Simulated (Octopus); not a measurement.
**A workflow on C3HN (cyanoacetylene)**

Aim: a series of 10 runs (PZ81 LDA, PBEsol) of C3HN (cyanoacetylene). The setting varied is the box margin. 

Program for the calculation: Octopus 16.4.

6 further runs of the same task are left out: 6 set aside as unsound or not needed.

### 1 The molecule

The species is C3HN (5 atoms), meant as a singlet with charge 0. SMILES: `C#CC#N`. Geometry: relaxed at PBE0-D4/def2-TZVP.

Bond lengths: C1–C2 1.201 Å, C2–C3 1.369 Å, C3–N4 1.154 Å, C1–H5 1.066 Å. Angles: C1–C2–C3 180.0°, C2–C3–N4 180.0°, C2–C1–H5 179.9°.

### 2 Energy and gradient at PZ81 LDA (scalar, in the pseudopotentials, standard potentials, box margin 3.49998 angstrom, extra states 0, grid spacing 0.170025 angstrom, mix field default) (run 1)

Run with:

```
$ OMP_NUM_THREADS=1 octopus > gs.log
```

Standard output:

```text
Version                : 16.4
************************** Calculation Mode **************************
Input: [CalculationMode = gs]
Input: [SpinComponents = unpolarized]
******************************* Space ********************************
Octopus will run in 3 dimension(s).
Octopus will treat the system as periodic in 0 dimension(s).
Input: [AllElectronType = no]
Input: [PseudopotentialSet = standard]
Reading Coordinates from Coordinates block
****************************** Species *******************************
  Species 'C'
    type             : pseudopotential
    file format      : PSF
    valence charge   : 4.0
    atomic number    :   6
    form on file     : semilocal
    orbital origin   : calculated
    lmax             : 1
    llocal           : 0
    projectors per l : 1
    total projectors : 1
    application form : kleinman-bylander
    orbitals         : 16
    bound orbitals   :  4
  Species 'N'
    type             : pseudopotential
    file format      : PSF
    valence charge   : 5.0
    atomic number    :   7
    form on file     : semilocal
    orbital origin   : calculated
    lmax             : 1
    llocal           : 0
    projectors per l : 1
    total projectors : 1
    application form : kleinman-bylander
    orbitals         : 16
    bound orbitals   : 16
  Species 'H'
    type             : pseudopotential
    file format      : PSF
    valence charge   : 1.0
    atomic number    :   1
    form on file     : semilocal
    orbital origin   : calculated
    lmax             : 0
    llocal           : 0
    projectors per l : 1
    total projectors : 0
    application form : local
    orbitals         : 16
    bound orbitals   :  1
***************************** Symmetries *****************************
Symmetry elements :
Symmetry group    : C1
Input: [CurvMethod = curv_affine]
Input: [DerivativesStencil = stencil_star]
Input: [SmearingFunction = semiconducting]
Input: [SymmetrizeDensity = no]
******************************* States *******************************
Total electronic charge  =       18.000
Number of states         =        9
States block-size        =        4
************************** Parallelization ***************************
Info: Octopus will run in *serial*
******************************** Grid ********************************
Simulation Box:
  Type = minimum
  Radius  [A] =   3.500
Main mesh:
  Spacing [A] = ( 0.170, 0.170, 0.170)    volume/point [A^3] =      0.00492
  # inner mesh =      73618
  # total mesh =     108952
  Grid Cutoff [eV] =  1300.765254    Grid Cutoff [Ry] =    95.604491
Input: [StatesPack = yes]
Input: [StatesOrthogonalization = cholesky_serial]
Info: the XCFunctional has been selected to match the pseudopotentials
      used in the calculation.
**************************** Theory Level ****************************
Input: [TheoryLevel = kohn_sham]
Exchange-correlation:
  Exchange
    Slater exchange (LDA)
  Correlation
    Perdew & Zunger (Modified) (LDA)
****************************** Hartree *******************************
Input: [DressedOrbitals = no]
The chosen Poisson solver is 'interpolating scaling functions'
Input: [FilterPotentials = filter_TS]
Info: Pseudopotential for C
  Radii for localized parts:
    local part     =  1.1 A
    non-local part =  1.0 A
    orbitals       =  4.8 A
Info: Pseudopotential for N
  Radii for localized parts:
    local part     =  1.1 A
    non-local part =  1.0 A
    orbitals       = 28.2 A
** Warning:
**   The radius of the atomic orbitals given by your pseudopotential seems
**   unusually large; check that your pseudopotential is correct.
Info: Pseudopotential for H
  Radii for localized parts:
    local part     =  1.1 A
    non-local part =  0.0 A
    orbitals       =  4.6 A
Input: [RelativisticCorrection = non_relativistic]
Input: [DFTULevel = dft_u_none]
Input: [MagneticConstrain = 0]
****************** Approximate memory requirements *******************
Mesh
  global  :       0.8 MiB
  local   :       3.3 MiB
  total   :       4.2 MiB
States
  real    :       7.5 MiB (par_kpoints + par_states + par_domains)
  complex :      15.0 MiB (par_kpoints + par_states + par_domains)
Info: Generating external potential
      done.
Input: [InteractionTiming = timing_exact]
Info: Octopus initialization completed.
Info: Starting calculation mode.
Info: Allocating ground state wave-functions
      Block       1 contains       4 states:       1 -       4
      Block       2 contains       4 states:       5 -       8
      Block       3 contains       1 states:       9 -       9
Info: Ground-state allocation done.
**************************** Eigensolver *****************************
Input: [Eigensolver = cg]
Input: [Preconditioner = pre_filter]
Input: [PreconditionerFilterFactor = 0.5000]
Input: [SubspaceDiagonalization = standard]
Input: [MixField = potential] (what to mix during SCF cycles)
Input: [MixingScheme = broyden]
Info: Mixing uses    4 steps and restarts after   20 steps.
Input: [LCAOStart = lcao_states]
Input: [LCAOScaleFactor = 1.000]
Input: [LCAOMaximumOrbitalRadius = 10.58 A]
** Warning:
**   Info: 12 of 29 orbitals cannot be used for the LCAO calculation,
**         their radii exceeds LCAOMaximumOrbitalRadius (  10.6 A).
Info: Double-precision storage for     8 extra orbitals will be allocated.
Info: Unnormalized total charge =     17.795106
Info: Renormalized total charge =     18.000000
Info: Setting up Hamiltonian.
Info: Performing initial LCAO calculation with     17 orbitals.
Info: Getting Hamiltonian matrix elements.
Eigenvalues [eV]
 #st  Spin   Eigenvalue      Occupation
   1   --   -27.720437       2.000000
   2   --   -23.028631       2.000000
   3   --   -19.542200       2.000000
   4   --   -15.213320       2.000000
   5   --   -13.731831       2.000000
   6   --   -12.963047       2.000000
   7   --   -12.961666       2.000000
   8   --   -10.526793       2.000000
   9   --   -10.525712       2.000000
Info: Ground-state restart information will be written to 'restart/gs'.
Info: SCF using real wavefunctions.
Info: Starting SCF iteration.
*********************** SCF CYCLE ITER #    1 ************************
 etot  = -8.50080054E+02 abs_ev   =  1.52E+01 rel_ev   =  4.94E-02
 ediff =        3.12E+01 abs_dens =  3.62E+00 rel_dens =  2.01E-01
Converged eigenvectors: 0
#  State  Eigenvalue [eV]  Occupation    Error
      1      -28.775268    2.000000   ( 1.0E-01)
      2      -24.190097    2.000000   ( 1.0E-01)
      3      -20.370713    2.000000   ( 9.0E-02)
      4      -16.364794    2.000000   ( 1.0E-01)
      5      -14.193187    2.000000   ( 5.4E-02)
      6      -13.789506    2.000000   ( 7.6E-02)
      7      -13.788624    2.000000   ( 7.6E-02)
      8      -11.174110    2.000000   ( 6.8E-02)
      9      -11.173345    2.000000   ( 7.3E-02)
                                                                     ^
*********************** SCF CYCLE ITER #    2 ************************
 etot  = -8.14654175E+02 abs_ev   =  3.00E+01 rel_ev   =  1.08E-01
 ediff =        1.30E+00 abs_dens =  1.44E+00 rel_dens =  8.00E-02
Converged eigenvectors: 0
#  State  Eigenvalue [eV]  Occupation    Error
      1      -25.654935    2.000000   ( 2.3E-02)
      2      -22.908025    2.000000   ( 1.9E-02)
      3      -19.540699    2.000000   ( 1.7E-02)
      4      -16.084258    2.000000   ( 1.5E-02)
      5      -12.114502    2.000000   ( 4.0E-02)
      6      -12.113966    2.000000   ( 4.1E-02)
      7      -10.738637    2.000000   ( 2.0E-02)
      8       -9.843678    2.000000   ( 1.8E-02)
      9       -9.841175    2.000000   ( 1.6E-02)
                                                                     ^
[eigenvalue tables of the cycles between left out]
*********************** SCF CYCLE ITER #    3 ************************
 etot  = -7.81436446E+02 abs_ev   =  1.80E+01 rel_ev   =  6.94E-02
 ediff =        1.22E+00 abs_dens =  5.73E-01 rel_dens =  3.19E-02
*********************** SCF CYCLE ITER #    4 ************************
 etot  = -7.51854660E+02 abs_ev   =  1.72E+01 rel_ev   =  7.09E-02
 ediff =        1.09E+00 abs_dens =  4.18E-01 rel_dens =  2.32E-02
*********************** SCF CYCLE ITER #    5 ************************
 etot  = -7.45221616E+02 abs_ev   =  2.99E+00 rel_ev   =  1.25E-02
 ediff =        2.44E-01 abs_dens =  1.08E-01 rel_dens =  6.01E-03
*********************** SCF CYCLE ITER #    6 ************************
 etot  = -7.50167699E+02 abs_ev   =  3.10E+00 rel_ev   =  1.28E-02
 ediff =        1.82E-01 abs_dens =  1.49E-01 rel_dens =  8.30E-03
*********************** SCF CYCLE ITER #    7 ************************
 etot  = -7.49022897E+02 abs_ev   =  7.42E-01 rel_ev   =  3.07E-03
 ediff =        4.21E-02 abs_dens =  3.93E-02 rel_dens =  2.18E-03
*********************** SCF CYCLE ITER #    8 ************************
 etot  = -7.49479821E+02 abs_ev   =  1.52E-01 rel_ev   =  6.28E-04
 ediff =        1.68E-02 abs_dens =  4.11E-02 rel_dens =  2.28E-03
*********************** SCF CYCLE ITER #    9 ************************
 etot  = -7.49403133E+02 abs_ev   =  2.62E-01 rel_ev   =  1.08E-03
 ediff =        2.82E-03 abs_dens =  3.17E-02 rel_dens =  1.76E-03
*********************** SCF CYCLE ITER #   10 ************************
 etot  = -7.48642791E+02 abs_ev   =  2.52E-01 rel_ev   =  1.04E-03
 ediff =        2.79E-02 abs_dens =  4.90E-02 rel_dens =  2.72E-03
*********************** SCF CYCLE ITER #   11 ************************
 etot  = -7.48917687E+02 abs_ev   =  7.24E-02 rel_ev   =  3.00E-04
 ediff =        1.01E-02 abs_dens =  2.73E-02 rel_dens =  1.52E-03
*********************** SCF CYCLE ITER #   12 ************************
 etot  = -7.49004881E+02 abs_ev   =  1.30E-02 rel_ev   =  5.37E-05
 ediff =        3.20E-03 abs_dens =  7.55E-03 rel_dens =  4.19E-04
*********************** SCF CYCLE ITER #   13 ************************
 etot  = -7.48929611E+02 abs_ev   =  1.91E-02 rel_ev   =  7.90E-05
 ediff =        2.77E-03 abs_dens =  5.35E-03 rel_dens =  2.97E-04
*********************** SCF CYCLE ITER #   14 ************************
 etot  = -7.48926970E+02 abs_ev   =  3.46E-03 rel_ev   =  1.43E-05
 ediff =        9.71E-05 abs_dens =  9.51E-04 rel_dens =  5.29E-05
*********************** SCF CYCLE ITER #   15 ************************
 etot  = -7.48940927E+02 abs_ev   =  5.50E-03 rel_ev   =  2.28E-05
 ediff =        5.13E-04 abs_dens =  8.92E-04 rel_dens =  4.95E-05
*********************** SCF CYCLE ITER #   16 ************************
 etot  = -7.48964835E+02 abs_ev   =  6.95E-03 rel_ev   =  2.88E-05
 ediff =        8.79E-04 abs_dens =  1.48E-03 rel_dens =  8.20E-05
*********************** SCF CYCLE ITER #   17 ************************
 etot  = -7.48957359E+02 abs_ev   =  2.73E-03 rel_ev   =  1.13E-05
 ediff =        2.75E-04 abs_dens =  5.12E-04 rel_dens =  2.84E-05
*********************** SCF CYCLE ITER #   18 ************************
 etot  = -7.48956197E+02 abs_ev   =  5.63E-05 rel_ev   =  2.33E-07
 ediff =        4.27E-05 abs_dens =  1.22E-04 rel_dens =  6.78E-06
*********************** SCF CYCLE ITER #   19 ************************
 etot  = -7.48956808E+02 abs_ev   =  1.77E-04 rel_ev   =  7.31E-07
 ediff =        2.24E-05 abs_dens =  4.74E-05 rel_dens =  2.63E-06
*********************** SCF CYCLE ITER #   20 ************************
 etot  = -7.48956337E+02 abs_ev   =  1.81E-04 rel_ev   =  7.51E-07
 ediff =        1.73E-05 abs_dens =  2.96E-05 rel_dens =  1.64E-06
*********************** SCF CYCLE ITER #   21 ************************
 etot  = -7.48955300E+02 abs_ev   =  2.63E-04 rel_ev   =  1.09E-06
 ediff =        3.81E-05 abs_dens =  7.67E-05 rel_dens =  4.26E-06
*********************** SCF CYCLE ITER #   22 ************************
 etot  = -7.48955748E+02 abs_ev   =  1.63E-04 rel_ev   =  6.74E-07
 ediff =        1.65E-05 abs_dens =  3.62E-05 rel_dens =  2.01E-06
*********************** SCF CYCLE ITER #   23 ************************
 etot  = -7.48955884E+02 abs_ev   =  3.25E-05 rel_ev   =  1.35E-07
 ediff =        5.02E-06 abs_dens =  6.88E-06 rel_dens =  3.82E-07
Converged eigenvectors: 1
#  State  Eigenvalue [eV]  Occupation    Error
      1      -23.304250    2.000000   ( 6.2E-08)
      2      -20.238887    2.000000   ( 1.0E-07)
      3      -17.147852    2.000000   ( 6.9E-08)
      4      -13.986255    2.000000   ( 1.7E-07)
      5      -10.348561    2.000000   ( 1.5E-07)
      6      -10.348040    2.000000   ( 1.1E-07)
      7       -9.250639    2.000000   ( 4.0E-08)
      8       -8.076090    2.000000   ( 1.1E-07)
      9       -8.075478    2.000000   ( 1.2E-07)
                                                                     ^
*********************** SCF CYCLE ITER #   24 ************************
 etot  = -7.48955795E+02 abs_ev   =  2.11E-05 rel_ev   =  8.72E-08
 ediff =        3.28E-06 abs_dens =  8.19E-06 rel_dens =  4.55E-07
Converged eigenvectors: 0
#  State  Eigenvalue [eV]  Occupation    Error
      1      -23.304241    2.000000   ( 1.1E-07)
      2      -20.238891    2.000000   ( 1.8E-07)
      3      -17.147853    2.000000   ( 1.1E-07)
      4      -13.986264    2.000000   ( 2.1E-07)
      5      -10.348557    2.000000   ( 1.7E-07)
      6      -10.348037    2.000000   ( 1.8E-07)
      7       -9.250629    2.000000   ( 1.1E-07)
      8       -8.076090    2.000000   ( 1.8E-07)
      9       -8.075478    2.000000   ( 1.4E-07)
                                                                     ^
Info: SCF converged in   24 iterations
** Warning:
**   Some of the states are not fully converged!
Info: Number of matrix-vector products:       3136
Octopus emitted 3 warnings.
```

Run time: 9.6 s. Hardware: 1 thread of Intel Xeon 6975P-C (Granite Rapids), shared host; peak memory 0.083 GiB.

(Continued in part 2 of 4.)
